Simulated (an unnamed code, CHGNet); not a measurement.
1T (CdI2-type) HfS2: volume per atom by level of theory

No measured value is used here.

| level (code) | value (Å³/atom) |
|---|---|
| CHGNet 0.3.0 | 25.15 |
| LDA (unnamed code) | 20.74 |
| PBE (unnamed code) | 26.50 |
| RPBE (unnamed code) | 30.22 |
| PBE-D3(BJ) (unnamed code) | 21.65 |
| PBE-D4 (unnamed code) | 22.13 |
| PBEsol-D3(BJ) (unnamed code) | 20.26 |
| HSE06-D3(BJ) (unnamed code) | 21.24 |

Density-functional levels without +SOC have no spin–orbit coupling. CHGNet 0.3.0: it is trained on PBE and PBE+U data without a dispersion term, and its layers lie far apart, much as under PBE. LDA: LDA has no dispersion term either, though it tends to give short spacings of layers, chains or molecules. PBE, RPBE: for a layered or molecular solid the relaxed cell lies over 5 % above the published volume, where the minimum can be shallow. PBE, RPBE: the cell comes from a level without a dispersion term, which matters for the spacing of layers, chains or molecules. Cutoffs and k meshes differ between the levels. The unnamed code's density-functional and Hartree–Fock values are scalar-relativistic unless marked +SOC, with PAW data made under PBE.

Machine-learned potentials (CHGNet 0.3.0) are trained on DFT data: a solid inside that data is no test of them.

The unnamed code is a first-principles code.
